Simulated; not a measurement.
in.yaml

```yaml
crystal:
  periodic: [false, false, false]
  atoms:
    - {symbol: B, position_ang: [0.000000, -0.101478, 0.804676]}
    - {symbol: C, position_ang: [0.000000, -0.041220, -0.720974]}
    - {symbol: H, position_ang: [0.000000, 0.815586, 1.419338]}
    - {symbol: H, position_ang: [0.000000, 0.764030, -1.458968]}
basis:
  gaussian: {orbitals: def2-mTZVP}
magnetization: {spin_polarized: true, initial_magnetization: 3}
correlation: {method: bccd_t, electrons: outside_noble_gas, diis_vectors: 4}
output: {forces: true}
```

```sh
$ dft run in.yaml --threads 1 --pin off --events-out ev --progress --plain --max-ram 2393MiB
```

Task: Roughly how long does this take on 1 thread of Arm Neoverse V2, shared host, and how much host memory?

Result: 3 s wall and 0.2 GiB.

```
424 factors; integrals over basis functions are off by at most 1.1e-3 eV
mean field evaluation 1: about -1728.0663 eV, gradient 1.1e1 eV
mean field evaluation 2: about -1728.0711 eV, gradient 1.1e1 eV
mean field evaluation 4: about -1729.5853 eV, gradient 1.4e0 eV
mean field evaluation 8: about -1729.6267 eV, gradient 2.0e-3 eV
mean field evaluation 16: about -1729.6218 eV, gradient 2.6e-1 eV
mean field evaluation 32: about -1726.7009 eV, gradient 3.8e0 eV
mean field -1729.62673257 eV, -63.5626100389 hartree, gradient 4.7e-6 eV, S^2 3.759722; 1 other end points of the search recorded, 0 dependent functions left out
determinant -1729.62673257 eV, -63.5626100389 hartree, with singles and doubles -1734.01843329 eV, -63.7240020635 hartree
determinant -1726.95701755 eV, -63.4644998214 hartree, with singles and doubles -1731.51643591 eV, -63.6320553555 hartree
2 core orbitals not correlated: weight in the atoms' cores, before any rotation towards them, 1.000 or more for the frozen orbitals, at most 0.000 for the correlated occupied ones
reference -1729.62673257 eV, -63.5626100389 hartree; 6, 3 occupied and 36, 39 virtual orbitals, 424 factors
second order -3.67335332 eV of doubles, -0.00000000 eV of singles
cycle   1  -4.38961931 eV  change   -1.8e-1 eV  update   2.0e-2
cycle   2  -4.40284419 eV  change   -1.3e-2 eV  update   6.6e-3
cycle   3  -4.40627244 eV  change   -3.4e-3 eV  update   2.4e-3
cycle   4  -4.40676163 eV  change   -4.9e-4 eV  update   9.7e-4
cycle   5  -4.40677804 eV  change   -1.6e-5 eV  update   4.2e-4
cycle   6  -4.40682551 eV  change   -4.7e-5 eV  update   1.7e-4
cycle   7  -4.40684478 eV  change   -1.9e-5 eV  update   7.0e-5
cycle   8  -4.40684366 eV  change    1.1e-6 eV  update   2.9e-5
cycle   9  -4.40683474 eV  change    8.9e-6 eV  update   1.1e-5
cycle  10  -4.40683179 eV  change    3.0e-6 eV  update   4.8e-6
cycle  11  -4.40683121 eV  change    5.8e-7 eV  update   1.9e-6
cycle  12  -4.40683147 eV  change   -2.6e-7 eV  update   8.6e-7
perturbative correction -0.12643017 eV, -0.0046462229 hartree
the calculation of the forces begins
Total energy: -1734.15999421 eV, -63.7292043314 hartree
Atom 0 at     0.000000    -0.101478     0.804676 Å, force    -0.000000    -2.178671    -1.367311 eV/Å
Atom 1 at     0.000000    -0.041220    -0.720974 Å, force     0.000000    -0.131330    -0.227217 eV/Å
Atom 2 at     0.000000     0.815586     1.419338 Å, force     0.000000     2.250139     1.581719 eV/Å
Atom 3 at     0.000000     0.764030    -1.458968 Å, force     0.000000     0.059862     0.012809 eV/Å
Dipole moment:     0.000000     0.247091    -0.165601 e Å
```

Forces (eV/Å):
```
B    0.000 -2.179 -1.367
C    0.000 -0.131 -0.227
H    0.000  2.250  1.582
H    0.000  0.060  0.013
```
